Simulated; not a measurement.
Diatomic Li₂, closed-shell singlet (the spin of the measured ground state).

D_e counts from the fitted minimum to each atom's lowest state at the same level, without counterpoise. The singlet is restricted.

Cores are frozen in the correlated methods. CBS(a, b) extrapolates the correlation energy as X⁻³ and adds the Hartree–Fock energy of set b.

Run with an electronic-structure code (Gaussian orbitals). Values without a source in brackets are computed.

### Question
What is the computed bond energy D_e (CAM-B3LYP/def2-TZVPP)?

### Answer
0.90 eV

The program is an electronic-structure code.
